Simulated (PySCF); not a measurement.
# BH3S (SMILES BS), step by step, part 2 of 3

PySCF 2.14.0.

## Step 4: The energy at NEVPT2(2,3)/6-311+G(d) (density fitting with cc-pvtz-jkfit) (run 3)

run.py

```python
# BS
import numpy
from pyscf import gto, scf, mp, mcscf, mrpt

mol = gto.M(
    atom='''
B   -0.391961  -0.462236   0.125182
S    0.242480   1.204791  -0.167037
H   -1.550178  -0.553324   0.343262
H    0.333057  -1.395928   0.094494
H    1.535427   0.939956  -0.371346
''',
    spin=0,
    verbose=4,
    charge=0,
    basis='6-311+g*',
    max_memory=1860,
)

mf = mol.RHF()
mf = mf.density_fit(auxbasis='cc-pvtz-jkfit')
mf.kernel()

pt = mp.MP2(scf.addons.convert_to_uhf(mf)).run()
noons, natorbs = mcscf.addons.make_natural_orbitals(pt)
print('natural occupations', numpy.round(noons[:40], 4))
cas = mcscf.CASSCF(mf, 3, 2)
cas.fix_spin_(ss=0.0)
cas.natorb = True
cas.kernel(natorbs)
e_pt2 = mrpt.NEVPT(cas).kernel()
e_tot = cas.e_tot + e_pt2
print('E = %.10f Eh' % e_tot)
```

Run with:

```sh
$ OMP_NUM_THREADS=1 python run.py
```

Output:

```text
PySCF version 2.14.0

[INPUT] num. atoms = 5
[INPUT] num. electrons = 24
[INPUT] charge = 0
[INPUT] spin (= nelec alpha-beta = 2S) = 0
[INPUT] symmetry False subgroup None
[INPUT] Mole.unit = angstrom
[INPUT] Symbol           X                Y                Z      unit          X                Y                Z       unit  Magmom
[INPUT]  1 B     -0.391961000000  -0.462236000000   0.125182000000 AA   -0.740698941511  -0.873499444914   0.236559695725 Bohr   0.0
[INPUT]  2 S      0.242480000000   1.204791000000  -0.167037000000 AA    0.458220790685   2.276725027341  -0.315654182669 Bohr   0.0
[INPUT]  3 H     -1.550178000000  -0.553324000000   0.343262000000 AA   -2.929411864326  -1.045630818149   0.648671168970 Bohr   0.0
[INPUT]  4 H      0.333057000000  -1.395928000000   0.094494000000 AA    0.629386513869  -2.637921609612   0.178567780415 Bohr   0.0
[INPUT]  5 H      1.535427000000   0.939956000000  -0.371346000000 AA    2.901536514263   1.776259409142  -0.701742237453 Bohr   0.0

nuclear repulsion = 42.4702241569987
number of shells = 33
number of NR pGTOs = 99
number of NR cGTOs = 61
basis = 6-311+g*
ecp = {}

******** <class 'pyscf.df.df_jk.DFRHF'> ********
method = DFRHF
initial guess = minao
damping factor = 0
level_shift factor = 0
DIIS = <class 'pyscf.scf.diis.CDIIS'>
diis_start_cycle = 1
diis_space = 8
diis_damp = 0
SCF conv_tol = 1e-09
SCF conv_tol_grad = None
SCF max_cycles = 50
direct_scf = False
Set gradient conv threshold to 3.16228e-05
Initial guess from minao.
******** <class 'pyscf.df.df.DF'> ********
auxbasis = cc-pvtz-jkfit
init E= -423.932469496768
  HOMO = -0.343468119876907  LUMO = 0.00462051300459383  gap/eV = 9.47197
cycle= 1 E= -423.946227147576  delta_E= -0.0138  |g|= 0.265  |ddm|= 1.55
  HOMO = -0.401778907369017  LUMO = 0.0420166011307366  gap/eV = 12.07629
cycle= 2 E= -423.975770764663  delta_E= -0.0295  |g|= 0.0863  |ddm|= 0.402
  HOMO = -0.404215834188937  LUMO = 0.0516495723544047  gap/eV = 12.40473
cycle= 3 E= -423.978649223518  delta_E= -0.00288  |g|= 0.0288  |ddm|= 0.14
  HOMO = -0.399927182807946  LUMO = 0.0526280804297158  gap/eV = 12.31466
cycle= 4 E= -423.979059589672  delta_E= -0.00041  |g|= 0.00677  |ddm|= 0.0649
  HOMO = -0.400826255076911  LUMO = 0.0525181175949497  gap/eV = 12.33613
cycle= 5 E= -423.979082435258  delta_E= -2.28e-05  |g|= 0.00177  |ddm|= 0.0178
  HOMO = -0.400877854179464  LUMO = 0.052517220705334  gap/eV = 12.33751
cycle= 6 E= -423.979085674019  delta_E= -3.24e-06  |g|= 0.000565  |ddm|= 0.00819
  HOMO = -0.400921628432603  LUMO = 0.0525217846491277  gap/eV = 12.33882
cycle= 7 E= -423.979086083948  delta_E= -4.1e-07  |g|= 0.000137  |ddm|= 0.00289
  HOMO = -0.400906322192605  LUMO = 0.0525221241066129  gap/eV = 12.33842
cycle= 8 E= -423.979086103373  delta_E= -1.94e-08  |g|= 4.05e-05  |ddm|= 0.000478
  HOMO = -0.400912116295488  LUMO = 0.0525225278418133  gap/eV = 12.33859
cycle= 9 E= -423.979086104987  delta_E= -1.61e-09  |g|= 7.5e-06  |ddm|= 0.000156
  HOMO = -0.400911057423102  LUMO = 0.052522484105745  gap/eV = 12.33856
cycle= 10 E= -423.979086105034  delta_E= -4.7e-11  |g|= 1.28e-06  |ddm|= 2.86e-05
  HOMO = -0.400911048902  LUMO = 0.0525225047023801  gap/eV = 12.33856
Extra cycle  E= -423.979086105037  delta_E= -2.96e-12  |g|= 5.27e-07  |ddm|= 4e-06
converged SCF energy = -423.979086105037

******** <class 'pyscf.mp.dfump2.DFUMP2'> ********
nocc = (np.int64(12), np.int64(12)), nmo = (61, 61)
E(DFUMP2) = -424.325675699103  E_corr = -0.346589594066135
E(SCS-DFUMP2) = -424.326084917948  E_corr = -0.346998812910484
E_corr(same-spin) = -0.0795100384256276
E_corr(oppo-spin) = -0.267079555640507
natural occupations [1.9999e+00 1.9990e+00 1.9989e+00 1.9984e+00 1.9984e+00 1.9983e+00
 1.9847e+00 1.9778e+00 1.9761e+00 1.9679e+00 1.9587e+00 1.9583e+00
 2.5600e-02 2.3500e-02 2.0400e-02 1.4400e-02 1.0900e-02 1.0800e-02
 1.0000e-02 9.3000e-03 8.6000e-03 8.1000e-03 7.3000e-03 4.7000e-03
 4.6000e-03 3.4000e-03 3.1000e-03 2.5000e-03 2.0000e-03 1.8000e-03
 1.7000e-03 1.4000e-03 1.4000e-03 1.3000e-03 1.1000e-03 9.0000e-04
 7.0000e-04 5.0000e-04 5.0000e-04 4.0000e-04]

******** <class 'pyscf.mcscf.df.DFCASSCF'> ********
CAS (1e+1e, 3o), ncore = 11, nvir = 47
max_cycle_macro = 50
max_cycle_micro = 4
conv_tol = 1e-07
conv_tol_grad = None
orbital rotation max_stepsize = 0.02
orbital rotation threshold for CI restart = 0.01
augmented hessian ah_max_cycle = 30
augmented hessian ah_conv_tol = 1e-12
augmented hessian ah_linear dependence = 1e-14
augmented hessian ah_level shift = 1e-08
augmented hessian ah_start_tol = 2.5
augmented hessian ah_start_cycle = 3
augmented hessian ah_grad_trust_region = 3
kf_trust_region = 3
kf_interval = 4
ci_response_space = 4
ci_grad_trust_region = 3
with_dep4 0
natorb = True
canonicalization = True
sorting_mo_energy = False
ao2mo_level = 2
internal_rotation = False
******** <class 'pyscf.fci.addons.SpinPenaltyFCISolver'> ********
max. cycles = 50
conv_tol = 1e-08
davidson only = True
linear dependence = 1e-12
level shift = 0.001
max iter space = 12
nroots = 1
pspace_size = 400
spin = None
DFCASCI/DFCASSCF: density fitting for JK matrix and 2e integral transformation
CASCI E = -423.987419212824  S^2 = 0.0000000
Set conv_tol_grad to 0.000316228
macro iter   1 ( 21 JK    4 micro), CASSCF E = -423.990253250546  dE = -2.83403772e-03  S^2 = 0.0000000
               |grad[o]|=0.0204  |grad[c]|=0.00414  |ddm|=0.00603  |maxRot[o]|=0.148
macro iter   2 ( 21 JK    4 micro), CASSCF E = -423.991199685566  dE = -9.46435020e-04  S^2 = 0.0000000
               |grad[o]|=0.0151  |grad[c]|=0.00477  |ddm|=0.00267  |maxRot[o]|=0.0805
macro iter   3 ( 21 JK    4 micro), CASSCF E = -423.991607173969  dE = -4.07488403e-04  S^2 = 0.0000000
               |grad[o]|=0.0113  |grad[c]|=0.00458  |ddm|=0.00357  |maxRot[o]|=0.0404
macro iter   4 ( 21 JK    4 micro), CASSCF E = -423.991821564061  dE = -2.14390092e-04  S^2 = 0.0000000
               |grad[o]|=0.00896  |grad[c]|=0.00461  |ddm|=0.00489  |maxRot[o]|=0.0291
macro iter   5 ( 21 JK    4 micro), CASSCF E = -423.991933596982  dE = -1.12032920e-04  S^2 = 0.0000000
               |grad[o]|=0.00749  |grad[c]|=0.00452  |ddm|=0.00492  |maxRot[o]|=0.023
macro iter   6 ( 21 JK    4 micro), CASSCF E = -423.991990823922  dE = -5.72269400e-05  S^2 = 0.0000000
               |grad[o]|=0.00659  |grad[c]|=0.00446  |ddm|=0.00483  |maxRot[o]|=0.0179
macro iter   7 ( 21 JK    4 micro), CASSCF E = -423.992019412505  dE = -2.85885836e-05  S^2 = 0.0000000
               |grad[o]|=0.00608  |grad[c]|=0.00439  |ddm|=0.00463  |maxRot[o]|=0.0135
macro iter   8 ( 21 JK    4 micro), CASSCF E = -423.992032600404  dE = -1.31878988e-05  S^2 = 0.0000000
               |grad[o]|=0.00575  |grad[c]|=0.00434  |ddm|=0.00452  |maxRot[o]|=0.0102
macro iter   9 ( 21 JK    4 micro), CASSCF E = -423.992037787989  dE = -5.18758497e-06  S^2 = 0.0000000
               |grad[o]|=0.00555  |grad[c]|=0.0043  |ddm|=0.00443  |maxRot[o]|=0.00777
macro iter  10 ( 21 JK    4 micro), CASSCF E = -423.992038930725  dE = -1.14273621e-06  S^2 = 0.0000000
               |grad[o]|=0.00543  |grad[c]|=0.00428  |ddm|=0.00436  |maxRot[o]|=0.00594
macro iter  11 ( 21 JK    4 micro), CASSCF E = -423.992038110178  dE =  8.20547825e-07  S^2 = 0.0000000
               |grad[o]|=0.00535  |grad[c]|=0.00427  |ddm|=0.00432  |maxRot[o]|=0.00456
macro iter  12 ( 21 JK    4 micro), CASSCF E = -423.992128891113  dE = -9.07809351e-05  S^2 = 0.0000000
               |grad[o]|=0.0053  |grad[c]|=0.000857  |ddm|=0.000851  |maxRot[o]|=0.031
macro iter  13 ( 21 JK    4 micro), CASSCF E = -423.992178159977  dE = -4.92688646e-05  S^2 = 0.0000000
               |grad[o]|=0.00383  |grad[c]|=0.000946  |ddm|=0.000237  |maxRot[o]|= 0.03
macro iter  14 ( 21 JK    4 micro), CASSCF E = -423.992175012612  dE =  3.14736559e-06  S^2 = 0.0000000
               |grad[o]|=0.00221  |grad[c]|=0.00258  |ddm|=0.00277  |maxRot[o]|=0.00285
macro iter  15 ( 21 JK    4 micro), CASSCF E = -423.992189524187  dE = -1.45115755e-05  S^2 = 0.0000000
               |grad[o]|=0.00228  |grad[c]|=0.000538  |ddm|=0.000417  |maxRot[o]|=0.0355
macro iter  16 ( 21 JK    4 micro), CASSCF E = -423.992192838387  dE = -3.31420017e-06  S^2 = 0.0000000
               |grad[o]|=0.0021  |grad[c]|=0.00129  |ddm|=0.00135  |maxRot[o]|=0.00208
macro iter  17 ( 21 JK    4 micro), CASSCF E = -423.992191443424  dE =  1.39496308e-06  S^2 = 0.0000000
               |grad[o]|=0.00197  |grad[c]|=0.00246  |ddm|=0.00262  |maxRot[o]|=0.00161
macro iter  18 ( 21 JK    4 micro), CASSCF E = -423.992207614294  dE = -1.61708698e-05  S^2 = 0.0000000
               |grad[o]|=0.00199  |grad[c]|=0.000573  |ddm|=0.000367  |maxRot[o]|=0.0329
macro iter  19 ( 21 JK    4 micro), CASSCF E = -423.992213303740  dE = -5.68944563e-06  S^2 = 0.0000000
               |grad[o]|=0.00184  |grad[c]|=0.00138  |ddm|=0.0013  |maxRot[o]|=0.00349
macro iter  20 ( 21 JK    4 micro), CASSCF E = -423.992212532940  dE =  7.70800057e-07  S^2 = 0.0000000
               |grad[o]|=0.00158  |grad[c]|=0.00263  |ddm|=0.00263  |maxRot[o]|=0.00146
macro iter  21 ( 21 JK    4 micro), CASSCF E = -423.992229435330  dE = -1.69023905e-05  S^2 = 0.0000000
               |grad[o]|=0.00156  |grad[c]|=0.000597  |ddm|=0.000344  |maxRot[o]|=0.0323
macro iter  22 ( 21 JK    4 micro), CASSCF E = -423.992237020381  dE = -7.58505070e-06  S^2 = 0.0000000
               |grad[o]|=0.00137  |grad[c]|=0.00161  |ddm|=0.00131  |maxRot[o]|=0.00556
macro iter  23 ( 21 JK    4 micro), CASSCF E = -423.992236820979  dE =  1.99402336e-07  S^2 = 0.0000000
               |grad[o]|=0.00088  |grad[c]|=0.00292  |ddm|=0.00276  |maxRot[o]|=0.001
macro iter  24 ( 22 JK    4 micro), CASSCF E = -423.992250203584  dE = -1.33826057e-05  S^2 = 0.0000000
               |grad[o]|=0.000856  |grad[c]|=0.000676  |ddm|=0.000346  |maxRot[o]|=0.0268
macro iter  25 ( 21 JK    4 micro), CASSCF E = -423.992248451567  dE =  1.75201734e-06  S^2 = 0.0000000
               |grad[o]|=0.000536  |grad[c]|=0.00129  |ddm|=0.000924  |maxRot[o]|=0.00905
macro iter  26 ( 22 JK    4 micro), CASSCF E = -423.992255092213  dE = -6.64064601e-06  S^2 = 0.0000000
               |grad[o]|=0.000538  |grad[c]|=0.00038  |ddm|=0.000151  |maxRot[o]|=0.0194
macro iter  27 ( 21 JK    4 micro), CASSCF E = -423.992251967285  dE =  3.12492790e-06  S^2 = 0.0000000
               |grad[o]|=0.000301  |grad[c]|=0.000906  |ddm|=0.000536  |maxRot[o]|=0.00955
macro iter  28 ( 17 JK    3 micro), CASSCF E = -423.992254924397  dE = -2.95711226e-06  S^2 = 0.0000000
               |grad[o]|=0.000427  |grad[c]|=0.000348  |ddm|=0.000187  |maxRot[o]|=0.00903
macro iter  29 ( 21 JK    4 micro), CASSCF E = -423.992253168735  dE =  1.75566237e-06  S^2 = 0.0000000
               |grad[o]|=0.000309  |grad[c]|=0.000928  |ddm|=0.000588  |maxRot[o]|=0.00569
macro iter  30 ( 25 JK    4 micro), CASSCF E = -423.992258190299  dE = -5.02156360e-06  S^2 = 0.0000000
               |grad[o]|=0.00038  |grad[c]|=0.000366  |ddm|=0.000145  |maxRot[o]|=0.0186
macro iter  31 ( 21 JK    4 micro), CASSCF E = -423.992257006998  dE =  1.18330041e-06  S^2 = 0.0000000
               |grad[o]|=0.000217  |grad[c]|=0.000848  |ddm|=0.000544  |maxRot[o]|=0.00517
macro iter  32 ( 13 JK    2 micro), CASSCF E = -423.992260209730  dE = -3.20273153e-06  S^2 = 0.0000000
               |grad[o]|=0.00028  |grad[c]|=0.000426  |ddm|=0.000443  |maxRot[o]|=0.0185
macro iter  33 (  7 JK    1 micro), CASSCF E = -423.992260649405  dE = -4.39675375e-07  S^2 = 0.0000000
               |grad[o]|=0.000119  |grad[c]|=0.000311  |ddm|=0.000139  |maxRot[o]|=0.00792
macro iter  34 (  6 JK    1 micro), CASSCF E = -423.992260670989  dE = -2.15843556e-08  S^2 = 0.0000000
               |grad[o]|=8.89e-05  |grad[c]|=9.48e-05  |ddm|=4.49e-05  |maxRot[o]|=0.00236
1-step CASSCF converged in  34 macro (679 JK 127 micro) steps
CASSCF canonicalization
Natural occ [1.98014426 0.0152183  0.00463744]
Natural orbital (expansion on meta-Lowdin AOs) in CAS space
               #1        #2        #3
0 B 1s           0.00087   0.00262  -0.00000
0 B 2s           0.16393   0.31422  -0.00039
0 B 3s          -0.03110  -0.02512  -0.00008
0 B 4s          -0.00607  -0.03160  -0.00005
0 B 5s           0.00060   0.03438   0.00013
0 B 2px         -0.12349  -0.18103   0.09045
0 B 2py         -0.23489  -0.32457   0.05460
0 B 2pz          0.04783   0.06809   0.50408
0 B 3px         -0.00728  -0.01237  -0.01211
0 B 3py         -0.03575  -0.10301  -0.00745
0 B 3pz          0.00513   0.01319  -0.06938
0 B 4px          0.00288   0.03130  -0.00584
0 B 4py          0.00229   0.08139  -0.00373
0 B 4pz         -0.00077  -0.01437  -0.03244
0 B 5px          0.00127   0.00808  -0.00441
0 B 5py          0.00083   0.06212  -0.00255
0 B 5pz         -0.00032  -0.00814  -0.02525
0 B 3dxy        -0.02163  -0.10949   0.05550
0 B 3dyz         0.00829   0.04296   0.23408
0 B 3dz^2        0.01572   0.07254  -0.08072
0 B 3dxz         0.00551   0.02160   0.10753
0 B 3dx2-y2      0.01148   0.08005  -0.00530
1 S 1s           0.00023   0.00003  -0.00000
1 S 2s          -0.00755   0.00025  -0.00000
1 S 3s          -0.46763  -0.10884   0.00027
1 S 4s           0.04293   0.23616   0.00036
1 S 5s           0.00153   0.00542  -0.00014
1 S 6s           0.00290   0.02330   0.00011
1 S 7s           0.00062   0.00705  -0.00006
1 S 2px         -0.00066   0.00168   0.00012
1 S 2py          0.01397   0.00116   0.00007
1 S 2pz         -0.00134  -0.00042   0.00066
1 S 3px          0.03040   0.41885   0.03941
1 S 3py         -0.80967   0.33769   0.02324
1 S 3pz          0.07959  -0.11107   0.22299
1 S 4px          0.02357   0.07832  -0.03201
1 S 4py          0.03638  -0.09599  -0.02051
1 S 4pz         -0.00814  -0.00403  -0.17842
1 S 5px         -0.00512  -0.05209   0.01075
1 S 5py          0.00153   0.00180   0.00721
1 S 5pz          0.00078   0.00930   0.05962
1 S 6px         -0.00570  -0.01217   0.00439
1 S 6py         -0.00135  -0.00710   0.00263
1 S 6pz          0.00118   0.00295   0.02435
1 S 7px          0.00449   0.01419  -0.00254
1 S 7py          0.00138   0.00232  -0.00163
1 S 7pz         -0.00097  -0.00281  -0.01410
1 S 3dxy        -0.01260  -0.21792  -0.12809
1 S 3dyz         0.01074   0.11581  -0.72243
1 S 3dz^2        0.02650   0.20458   0.12862
1 S 3dxz         0.00419   0.02574   0.03014
1 S 3dx2-y2      0.03197   0.35515   0.08103
2 H 1s           0.00227  -0.02433  -0.00029
2 H 2s          -0.00899   0.00528  -0.00002
2 H 3s           0.00076   0.00851   0.00010
3 H 1s           0.05961   0.07400   0.00031
3 H 2s          -0.01648  -0.00081  -0.00003
3 H 3s          -0.00686  -0.00907  -0.00012
4 H 1s           0.07373   0.28168  -0.00035
4 H 2s          -0.00499  -0.04423   0.00003
4 H 3s           0.00365  -0.03535   0.00009
<CAS-nat-orb|mo-hf>  12     11       0.83878906
<CAS-nat-orb|mo-hf>  13     21      -0.45959180
<CAS-nat-orb|mo-hf>  13     23      -0.42410208
<CAS-nat-orb|mo-hf>  14     14       0.40031213
<CAS-nat-orb|mo-hf>  14     36       0.64313427
CASSCF energy = -423.992260670989
CASCI E = -423.992260670989  E(CI) = -1.53437121115468  S^2 = 0.0000000

******** <class 'pyscf.mrpt.nevpt2.NEVPT'> ********
NEVPT2 (1e+1e, 3o), ncore = 11, nvir = 47
root = 0
Natural occ [1.98014426 0.0152183  0.00463744]
Natural orbital (expansion on meta-Lowdin AOs) in CAS space
               #1        #2        #3
0 B 1s           0.00087   0.00262  -0.00000
0 B 2s           0.16393   0.31422  -0.00039
0 B 3s          -0.03110  -0.02512  -0.00008
0 B 4s          -0.00607  -0.03160  -0.00005
0 B 5s           0.00060   0.03438   0.00013
0 B 2px         -0.12349  -0.18103   0.09045
0 B 2py         -0.23489  -0.32457   0.05460
0 B 2pz          0.04783   0.06809   0.50408
0 B 3px         -0.00728  -0.01237  -0.01211
0 B 3py         -0.03575  -0.10301  -0.00745
0 B 3pz          0.00513   0.01319  -0.06938
0 B 4px          0.00288   0.03130  -0.00584
0 B 4py          0.00229   0.08139  -0.00373
0 B 4pz         -0.00077  -0.01437  -0.03244
0 B 5px          0.00127   0.00808  -0.00441
0 B 5py          0.00083   0.06212  -0.00255
0 B 5pz         -0.00032  -0.00814  -0.02525
0 B 3dxy        -0.02163  -0.10949   0.05550
0 B 3dyz         0.00829   0.04296   0.23408
0 B 3dz^2        0.01572   0.07254  -0.08072
0 B 3dxz         0.00551   0.02160   0.10753
0 B 3dx2-y2      0.01148   0.08005  -0.00530
1 S 1s           0.00023   0.00003  -0.00000
1 S 2s          -0.00755   0.00025  -0.00000
1 S 3s          -0.46763  -0.10884   0.00027
1 S 4s           0.04293   0.23616   0.00036
1 S 5s           0.00153   0.00542  -0.00014
1 S 6s           0.00290   0.02330   0.00011
1 S 7s           0.00062   0.00705  -0.00006
1 S 2px         -0.00066   0.00168   0.00012
1 S 2py          0.01397   0.00116   0.00007
1 S 2pz         -0.00134  -0.00042   0.00066
1 S 3px          0.03040   0.41885   0.03941
1 S 3py         -0.80967   0.33769   0.02324
1 S 3pz          0.07959  -0.11107   0.22299
1 S 4px          0.02357   0.07832  -0.03201
1 S 4py          0.03638  -0.09599  -0.02051
1 S 4pz         -0.00814  -0.00403  -0.17842
1 S 5px         -0.00512  -0.05209   0.01075
1 S 5py          0.00153   0.00180   0.00721
1 S 5pz          0.00078   0.00930   0.05962
1 S 6px         -0.00570  -0.01217   0.00439
1 S 6py         -0.00135  -0.00710   0.00263
1 S 6pz          0.00118   0.00295   0.02435
1 S 7px          0.00449   0.01419  -0.00254
1 S 7py          0.00138   0.00232  -0.00163
1 S 7pz         -0.00097  -0.00281  -0.01410
1 S 3dxy        -0.01260  -0.21792  -0.12809
1 S 3dyz         0.01074   0.11581  -0.72243
1 S 3dz^2        0.02650   0.20458   0.12862
1 S 3dxz         0.00419   0.02574   0.03014
1 S 3dx2-y2      0.03197   0.35515   0.08103
2 H 1s           0.00227  -0.02433  -0.00029
2 H 2s          -0.00899   0.00528  -0.00002
2 H 3s           0.00076   0.00851   0.00010
3 H 1s           0.05961   0.07400   0.00031
3 H 2s          -0.01648  -0.00081  -0.00003
3 H 3s          -0.00686  -0.00907  -0.00012
4 H 1s           0.07373   0.28168  -0.00035
4 H 2s          -0.00499  -0.04423   0.00003
4 H 3s           0.00365  -0.03535   0.00009
<CAS-nat-orb|mo-hf>  12     11       0.83878906
<CAS-nat-orb|mo-hf>  13     21      -0.45959180
<CAS-nat-orb|mo-hf>  13     23      -0.42410208
<CAS-nat-orb|mo-hf>  14     14       0.40031213
<CAS-nat-orb|mo-hf>  14     36       0.64313427
Using density fitting integrals for NEVPT2
Sr    (-1)',   E = -0.00000000092911
Si    (+1)',   E = -0.00712759774330
Sijrs (0)  ,   E = -0.23916968520424
Sijr  (+1) ,   E = -0.01993494704794
Srsi  (-1) ,   E = -0.02998881325494
Srs   (-2) ,   E = -0.00474884160355
Sij   (+2) ,   E = -0.00483556967517
Sir   (0)' ,   E = -0.02521996601155
Nevpt2 Energy = -0.331025421469796
E = -424.3232860925 Eh
```

Wall time 51 s (1 thread of Arm Neoverse V1, shared host); peak memory 0.16 GiB.

(Part 2 of 3 ends here.)
